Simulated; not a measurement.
in.yaml

```yaml
crystal:
  periodic: [false, false, false]
  atoms:
    - {symbol: C, position_ang: [0.000000, 0.201284, 2.951795]}
    - {symbol: Si, position_ang: [0.000000, -0.185302, 1.258644]}
    - {symbol: Ge, position_ang: [0.000000, 0.021187, -0.979275]}
    - {symbol: H, position_ang: [0.000000, 1.237918, 0.329124]}
basis:
  gaussian: {orbitals: "6-31G*"}
total_charge: 1
magnetization: {spin_polarized: false, initial_magnetization: 4}
correlation: {method: sc_nevpt2, electrons: outside_noble_gas}
scf: {lower_state_search: light}
output: {forces: true}
```

```sh
$ dft run in.yaml --threads 1 --pin off --events-out ev --progress --plain --max-ram 2393MiB
```

(1) One thing in this input was set wrong on purpose, beside settings that are merely unusual. What is the gravest fault, and what does the program do?

## Answers

(1) Method needs an active space. How the run ends: refused.
```
Error: this correlation method needs an active space: name one as the reference
```

The CCSD(T)/6-31G* run behind this (4 atoms in its input) lasted 0.03 s of wall time on one thread of Arm Neoverse V1. The host was shared, so the time is rough. The program was a development build.
